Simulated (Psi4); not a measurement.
# Si2H5Cl (SMILES [SiH3][SiH2]Cl) at B3LYP/6-31G(d) (spherical functions)

What is the energy change on altering one bond length of Si2H5Cl at B3LYP/6-31G* (spherical functions)? 

Program for the calculation: Psi4 1.11.

### 1 The system as given

Si2H5Cl: 8 atoms, total charge 0, spin state singlet. As SMILES, `[SiH3][SiH2]Cl`. The coordinates come from a PBE0-D4/def2-TZVP relaxation.

Bond lengths: Si1–Si2 2.338 Å, Si2–Cl3 2.065 Å, Si1–H4 1.488 Å, Si1–H5 1.486 Å, Si1–H6 1.486 Å, Si2–H7 1.485 Å, Si2–H8 1.485 Å. Some angles: Si1–Si2–Cl3 108.7°, Si1–Si2–H7 111.9°, Si1–Si2–H8 111.8°, Cl3–Si2–H7 107.7°, Cl3–Si2–H8 107.7°, Si2–Si1–H4 109.6°, Si2–Si1–H5 109.6°, Si2–Si1–H6 109.6°, H7–Si2–H8 108.8°, H4–Si1–H5 109.3°.

### 2 The energy at B3LYP/6-31G(d) (spherical functions)

Contents of clh5si2.py:

```python
import psi4

psi4.set_memory(2200000000)
psi4.set_num_threads(1)
psi4.set_output_file('psi4.out', False)

molecule = psi4.geometry("""
0 1
Si
Si 1 2.337877
Cl 2 2.064511 1 108.68745
H 1 1.488032 2 109.60638 3 -179.90149
H 1 1.485871 4 109.27714 2 120.06502
H 1 1.485873 5 109.49243 4 -119.66988
H 2 1.484829 3 107.737 1 -121.39253
H 2 1.484843 7 108.84859 3 116.56042
symmetry c1
""")

options = {'basis': '6-31G*', 'puream': True, 'e_convergence': 1e-09, 'd_convergence': 1e-08, 'scf_type': 'pk', 'dft_radial_points': 99, 'dft_spherical_points': 590}
psi4.set_options(options)

E, wfn = psi4.energy("b3lyp", return_wfn=True)
print('E =', round(E, 9))
for k, v in sorted(psi4.core.scalar_variables().items()):
    print(f'{k:45s} {v:18.10f}')
```

Launch:

```sh
$ python clh5si2.py
```

psi4.out:

```text
[...]
  Running in c1 symmetry.
[...]
  Nuclear repulsion =  191.508280446537668
[...]
  Multiplicity = 1
[...]
  Nalpha       = 25
  Nbeta        = 25
[...]
    Number of basis functions: 64
[...]
   @RKS iter   1: -1042.17131179847593   -3.33723e-01   3.89067e-03 DIIS/ADIIS
[...]
   @RKS iter  10: -1042.22248220654092   -1.81899e-12   1.41313e-09 DIIS
[...]
    Orbital Energies [Eh]
    ---------------------
    Doubly Occupied:
       1A   -101.517393     2A    -66.152024     3A    -66.116897
       4A     -9.452106     5A     -7.212719     6A     -7.206342
       7A     -7.206335     8A     -5.314351     9A     -5.284450
      10A     -3.674357    11A     -3.670866    12A     -3.670622
      13A     -3.641891    14A     -3.641798    15A     -3.641694
      16A     -0.828510    17A     -0.576384    18A     -0.516026
      19A     -0.396654    20A     -0.392150    21A     -0.363772
      22A     -0.359237    23A     -0.352157    24A     -0.316271
      25A     -0.291898
[...]
  @RKS Final Energy: -1042.22248220654092
   => Energetics <=
    Nuclear Repulsion Energy =            191.5082804465376682
    One-Electron Energy =               -1822.5577143596922269
    Two-Electron Energy =                 646.8623533660687599
    DFT Exchange-Correlation Energy =     -58.0354016594550899
    Empirical Dispersion Energy =           0.0000000000000000
    VV10 Nonlocal Energy =                  0.0000000000000000
    Total Energy =                      -1042.2224822065409171
[...]
 Multipole Moments:
 ------------------------------------------------------------------------------------
     Multipole            Electronic (a.u.)      Nuclear  (a.u.)        Total (a.u.)
 ------------------------------------------------------------------------------------
 L = 1.  Multiply by 2.5417464519 to convert [e a0] to [Debye]
 Dipole X            :          0.0021350           -0.0016957            0.0004392
 Dipole Y            :         -5.0929787            5.7064028            0.6134241
 Dipole Z            :          5.2987948           -5.6203767           -0.3215820
 Magnitude           :                                                    0.6926069
[...]
```

Standard output:

```text
E = -1042.222482207
CURRENT ENERGY                                  -1042.2224822065
CURRENT REFERENCE ENERGY                        -1042.2224822065
DD SOLVATION ENERGY                                 0.0000000000
DFT FUNCTIONAL TOTAL ENERGY                     -1042.2224822065
DFT TOTAL ENERGY                                -1042.2224822065
DFT VV10 ENERGY                                     0.0000000000
DFT XC ENERGY                                     -58.0354016595
GRID ELECTRONS ALPHA                               24.9999997559
GRID ELECTRONS BETA                                24.9999997559
GRID ELECTRONS TOTAL                               49.9999995118
NUCLEAR REPULSION ENERGY                          191.5082804465
ONE-ELECTRON ENERGY                             -1822.5577143597
PCM POLARIZATION ENERGY                             0.0000000000
PE ENERGY                                           0.0000000000
SCF ITERATION ENERGY                            -1042.2224822065
SCF ITERATIONS                                     10.0000000000
SCF TOTAL ENERGY                                -1042.2224822065
TWO-ELECTRON ENERGY                               646.8623533661
XC GRID RADIAL POINTS                              99.0000000000
XC GRID SPHERICAL POINTS                          590.0000000000
XC GRID TOTAL POINTS                           442186.0000000000
```

Wall time 11 s (1 thread of AMD EPYC 7B13 (Zen 3), shared host); peak memory 0.92 GiB.

### 3 The distorted shape: energy and gradient at B3LYP/6-31G(d) (spherical functions)

Contents of input.inp:

```
memory 2.2 GB

molecule molecule1 {
  Si    -0.614201     0.984421    -0.565162
  Si     0.665699    -0.836179     0.151038
  Cl     2.523899    -0.150279     0.733138
  H     -1.960701     0.512721    -0.987862
  H      0.057999     1.643321    -1.714862
  H     -0.762201     1.958321     0.547238
  H     -0.041800    -1.622800     1.491400
  H      0.869499    -1.828279    -0.934762
  symmetry c1
}

set basis 6-31G*
set puream true
set e_convergence 1e-09
set d_convergence 1e-08
set scf_type pk
set dft_radial_points 99
set dft_spherical_points 590

E, wfn = gradient('b3lyp', return_wfn=True)
```

Launch:

```sh
$ psi4 input.inp input.out -n 1
```

input.out (excerpt; [...] marks lines left out):

```text
[...]
  Running in c1 symmetry.
[...]
  Nuclear repulsion =  190.542387111426137
[...]
  Multiplicity = 1
[...]
  Nalpha       = 25
  Nbeta        = 25
[...]
    Number of basis functions: 64
[...]
   @RKS iter   1: -1042.15929818064728   -3.73589e-01   3.89546e-03 DIIS/ADIIS
[...]
   @RKS iter  10: -1042.21059037247301   -2.72848e-12   2.43996e-09 DIIS
[...]
  @RKS Final Energy: -1042.21059037247301
   => Energetics <=
    Nuclear Repulsion Energy =            190.5423871114261374
    One-Electron Energy =               -1820.4824044372924163
    Two-Electron Energy =                 645.7252034869209183
    DFT Exchange-Correlation Energy =     -57.9957765335276250
    Empirical Dispersion Energy =           0.0000000000000000
    VV10 Nonlocal Energy =                  0.0000000000000000
    Total Energy =                      -1042.2105903724730069
[...]
 Multipole Moments:
 ------------------------------------------------------------------------------------
     Multipole            Electronic (a.u.)      Nuclear  (a.u.)        Total (a.u.)
 ------------------------------------------------------------------------------------
 L = 1.  Multiply by 2.5417464519 to convert [e a0] to [Debye]
 Dipole X            :          6.9397966           -7.5245266           -0.5847300
 Dipole Y            :         -0.8174081            0.7800758           -0.0373322
 Dipole Z            :          2.3457362           -2.6736513           -0.3279151
 Magnitude           :                                                    0.6714396
[...]
  -Total Gradient:
     Atom            X                  Y                   Z
    ------   -----------------  -----------------  -----------------
       1        0.002016876298    -0.000794372912    -0.000568115269
       2        0.025371727621     0.023751134808    -0.034825983841
       3       -0.008324219778    -0.001981791953    -0.002877101139
       4        0.000355220265    -0.000046275334     0.000246581625
       5       -0.000137667969    -0.000225476686     0.000369033228
       6        0.000150641789    -0.000361744230     0.000100163372
       7       -0.019668714287    -0.021712816828     0.038428223454
       8        0.000237357527     0.001371262572    -0.000872877927
[...]
```

It took 15 s on 1 thread of AMD EPYC 7B13 (Zen 3), shared host; peak memory 0.91 GiB.

### 4 Outcome

Level: B3LYP/6-31G* (spherical functions).

| quantity | value |
| --- | --- |
| first shape: total energy | -1042.22248 Eh |
| first shape: dipole moment | 1.76 D |
| first shape: HOMO energy | -7.94 eV |
| first shape: LUMO energy | -0.59 eV |
| first shape: HOMO–LUMO gap | 7.36 eV |
| distorted shape: total energy | -1042.21059 Eh |
| distorted shape: dipole moment | 1.71 D |
| distorted shape: HOMO energy | -7.96 eV |
| distorted shape: LUMO energy | -0.62 eV |
| distorted shape: HOMO–LUMO gap | 7.34 eV |
| distorted shape: largest force on an atom | 2.530 eV/Å |
| energy change with the Si2–H7 bond stretched from 1.485 to 1.708 Å | 0.324 eV |

What this shows: With the Si2–H7 bond stretched from 1.485 to 1.708 Å the energy rises by 0.32 eV (7.5 kcal/mol). The first shape isn't relaxed at this level, so the change isn't measured from a minimum.
